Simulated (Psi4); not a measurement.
# NH2 (SMILES [NH2]) at U-revPBE/def2-TZVPPD

What is the vertical doublet–quartet gap of NH2 at U-revPBE/def2-TZVPPD? The job is set up through a Python script.

Program for the calculation: Psi4 1.11.

## Step 1: The system as given

The species is NH2 (3 atoms), meant as a doublet with charge 0. SMILES: `[NH2]`. The shape is that of a PBE0-D4/def2-TZVP optimisation.

Bond lengths: N1–H2 1.027 Å, N1–H3 1.027 Å. Angles: H2–N1–H3 103.1°.

## Step 2: The energy at U-revPBE/def2-TZVPPD

File h2n.xyz:

```xyz
3
H2N
N      0.337090    -0.200010     0.166180
H      0.130750     0.805920     0.159430
H     -0.467840    -0.605900    -0.325600
```

File calc.py:

```python
import psi4

psi4.set_memory(2200000000)
psi4.set_num_threads(1)
psi4.set_output_file('output.dat', False)

with open('h2n.xyz') as f:
    atoms = ''.join(f.readlines()[2:])
molecule = psi4.geometry('0 2\n' + atoms + 'symmetry c1')

options = {'basis': 'def2-TZVPPD', 'reference': 'uks', 'puream': True, 'e_convergence': 1e-09, 'd_convergence': 1e-08, 'scf_type': 'pk', 'dft_radial_points': 99, 'dft_spherical_points': 590, 'maxiter': 100}
psi4.set_options(options)

e_tot, wfn = psi4.energy("revpbe", molecule=molecule, return_wfn=True)
psi4.oeprop(wfn, "QUADRUPOLE", "MULLIKEN_CHARGES", "LOWDIN_CHARGES", title="REVPBE")
print('E =', round(e_tot, 9))
```

Launch:

```
$ python calc.py
```

output.dat:

```text
[...]
  Running in c1 symmetry.
[...]
  Nuclear repulsion =    7.543471872528530
[...]
  Multiplicity = 2
[...]
  Nalpha       = 5
  Nbeta        = 4
[...]
    Number of basis functions: 71
[...]
   @UKS iter   1:   -55.74200647068571   -2.60408e-01   8.15820e-03 ADIIS/DIIS
[...]
   @UKS iter  10:   -55.88965639689936   -6.60805e-13   8.42448e-10 DIIS
[...]
   @S^2 Observed:                7.532273457E-01
[...]
  @UKS Final Energy:   -55.88965639689936
   => Energetics <=
    Nuclear Repulsion Energy =              7.5434718725285297
    One-Electron Energy =                 -90.1703700469695377
    Two-Electron Energy =                  34.3159434178841209
    DFT Exchange-Correlation Energy =      -7.5787016403424738
    Empirical Dispersion Energy =           0.0000000000000000
    VV10 Nonlocal Energy =                  0.0000000000000000
    Total Energy =                        -55.8896563968993618
[...]
 Multipole Moments:
 ------------------------------------------------------------------------------------
     Multipole            Electronic (a.u.)      Nuclear  (a.u.)        Total (a.u.)
 ------------------------------------------------------------------------------------
 L = 1.  Multiply by 2.5417464519 to convert [e a0] to [Debye]
 Dipole X            :          0.3349075           -0.9230241           -0.5881166
 Dipole Y            :         -0.1792483            0.4940110            0.3147627
 Dipole Z            :          0.0000000            0.0000000            0.0000000
 Magnitude           :                                                    0.6670507
 L = 2.  Multiply by 1.3450342976 to convert [e a0^2] to [Debye ang]
 Quadrupole XX       :         -8.2240454            2.8840631           -5.3399823
 Quadrupole XY       :         -0.3418723            0.9284318            0.5865595
[...]
  Mulliken Charges: (a.u.)
   Center  Symbol    Alpha    Beta     Spin     Total
       1     N     4.12351  3.06810  1.05541 -0.19162
       2     H     0.43824  0.46595 -0.02771  0.09581
       3     H     0.43824  0.46595 -0.02770  0.09581
   Total alpha =  5.00000, Total beta =  4.00000, Total charge =  0.00000
  Lowdin Charges: (a.u.)
   Center  Symbol    Alpha    Beta     Spin     Total
       1     N     3.70588  2.87127  0.83460  0.42285
       2     H     0.64706  0.56436  0.08270 -0.21142
       3     H     0.64706  0.56436  0.08270 -0.21143
[...]
```

The script printed:

```text
E = -55.889656397
```

Wall time 18 s (1 thread of Intel Xeon at 2.50GHz (Skylake/Cascade Lake), shared host); peak memory 0.61 GiB.

## Step 3: The quartet, same level

File calc.py:

```python
import psi4

psi4.set_memory('2200 MB')
psi4.set_num_threads(1)
psi4.core.set_output_file('psi4.out', False)

mol = psi4.geometry("""
0 4
N
H 1 1.026897
H 1 1.026892 2 103.0934
symmetry c1
""")

psi4.set_options({
    'basis': 'def2-TZVPPD',
    'reference': 'uks',
    'puream': True,
    'e_convergence': 1e-09,
    'd_convergence': 1e-08,
    'scf_type': 'pk',
    'dft_radial_points': 99,
    'dft_spherical_points': 590,
    'maxiter': 100,
})

E = psi4.energy("REVPBE")
print(f'REVPBE energy: {E:.10f} Eh')
```

Launch:

```
$ python calc.py
```

psi4.out:

```text
[...]
  Running in c1 symmetry.
[...]
  Nuclear repulsion =    7.543469834310265
[...]
  Multiplicity = 4
[...]
  Nalpha       = 6
  Nbeta        = 3
[...]
    Number of basis functions: 71
[...]
   @UKS iter   1:   -55.58633302562040   -1.04735e-01   3.92159e-03 ADIIS/DIIS
[...]
   @UKS iter   9:   -55.61896253844377   -1.68541e-11   8.61208e-09 DIIS
[...]
   @S^2 Observed:                3.752698374E+00
[...]
    Orbital Energies [Eh]
    ---------------------
    Alpha Occupied:
       1A    -14.228220     2A     -0.945662     3A     -0.569012
       4A     -0.521262     5A     -0.438483     6A     -0.079229
    Alpha Virtual:
       7A     -0.019279     8A      0.029511     9A      0.058952
      10A      0.078506    11A      0.087483    12A      0.120725
      13A      0.170923    14A      0.184725    15A      0.193708
      16A      0.202649    17A      0.269314    18A      0.338492
      19A      0.348621    20A      0.420580    21A      0.444144
      22A      0.454247    23A      0.508023    24A      0.572228
      25A      0.679319    26A      0.766582    27A      0.821017
[...]
  @UKS Final Energy:   -55.61896253844377
   => Energetics <=
    Nuclear Repulsion Energy =              7.5434698343102653
    One-Electron Energy =                 -88.5910366467643655
    Two-Electron Energy =                  32.8922776468169289
    DFT Exchange-Correlation Energy =      -7.4636733728065883
    Empirical Dispersion Energy =           0.0000000000000000
    VV10 Nonlocal Energy =                  0.0000000000000000
    Total Energy =                        -55.6189625384437676
[...]
 Multipole Moments:
 ------------------------------------------------------------------------------------
     Multipole            Electronic (a.u.)      Nuclear  (a.u.)        Total (a.u.)
 ------------------------------------------------------------------------------------
 L = 1.  Multiply by 2.5417464519 to convert [e a0] to [Debye]
 Dipole X            :          1.3206824           -0.8198494            0.5008330
 Dipole Y            :          1.0487782           -0.6510514            0.3977268
 Dipole Z            :         -0.0000000            0.0000000           -0.0000000
 Magnitude           :                                                    0.6395469
[...]
```

The script printed:

```text
REVPBE energy: -55.6189625384 Eh
```

Run time: 16 s. Hardware: 1 thread of Intel Xeon at 2.50GHz (Skylake/Cascade Lake), shared host; peak memory 0.61 GiB.

## Step 4: Results

Level: U-revPBE/def2-TZVPPD.

| quantity | value |
| --- | --- |
| doublet: total energy | -55.88966 Eh |
| doublet: dipole moment | 1.70 D |
| doublet: HOMO energy (highest over α and β) | -7.17 eV |
| doublet: LUMO energy (lowest over α and β) | -4.34 eV |
| doublet: ⟨S²⟩ | 0.753 |
| quartet: total energy | -55.61896 Eh |
| quartet: dipole moment | 1.63 D |
| quartet: HOMO energy (highest over α and β) | -2.16 eV |
| quartet: ⟨S²⟩ | 3.753 |
| vertical energy of the quartet above the doublet | 7.366 eV |

At this shape the quartet lies 7.37 eV (170 kcal/mol) above the doublet.
